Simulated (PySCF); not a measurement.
A GIAO shielding run with PySCF 2.14 (density fitting, non-relativistic, gas phase) on `C/C=C/CNC`, C5H11N:

```
{"job": {"kind": "nmr", "xc": "LC-wPBE", "basis": "pcSseg-1", "pop": false}, "charge": 0, "multiplicity": 1}
C      2.789862     0.045948     0.720259
C      1.575821    -0.518152     0.060816
C      0.454814     0.157123    -0.212245
C     -0.764536    -0.441404    -0.855546
N     -1.965629    -0.447990    -0.040996
C     -2.548436     0.844647     0.221117
H      3.674577    -0.038141     0.066864
H      3.033768    -0.503390     1.645240
H      2.656460     1.107019     0.977973
H      1.623882    -1.578540    -0.225278
H      0.400472     1.218207     0.065767
H     -0.537639    -1.478114    -1.157430
H     -1.001706     0.104219    -1.787297
H     -1.780568    -0.937677     0.831247
H     -2.825042     1.324064    -0.732739
H     -3.476713     0.723904     0.800636
H     -1.904265     1.562814     0.772329
```

Hardware: 1 thread of an x86-64 server CPU, shared host.

(1) How large is the calculation?

(2) How long does it take?

(3) And these other runs on the same molecule and hardware: GIAO shielding at B97-2/pcSseg-1; GIAO shielding at BHandHLYP/pcSseg-1; GIAO shielding at CAM-B3LYP/pcSseg-1; GIAO shielding at WP04/pcSseg-1; GIAO shielding at wB97X-D/pcSseg-1?

Answers

(1) 48 electrons, 157 basis functions and 805 auxiliary functions.

(2) 26 s of wall time, with 12 SCF cycles and 7 response iterations. Times on a shared host scatter by some tens of per cent.

(3) B97-2/pcSseg-1: 157 functions, 15 s; BHandHLYP/pcSseg-1: 157 functions, 15 s; CAM-B3LYP/pcSseg-1: 157 functions, 21 s; WP04/pcSseg-1: 157 functions, 16 s; wB97X-D/pcSseg-1: 157 functions, 20 s.
